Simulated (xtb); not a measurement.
xtb input:

```bash
xtb mol.xyz --gfn 2 --sp --chrg -1 --uhf 1
```
mol.xyz:
```
3

N     -1.17990933    -0.14325443    -0.00489813
N     -0.09167394     0.33877156     0.01039406
O      1.11263537    -0.17107749    -0.00480894
```

What final total energy does it print?

-9.98198 Eh (GFN2-xTB).
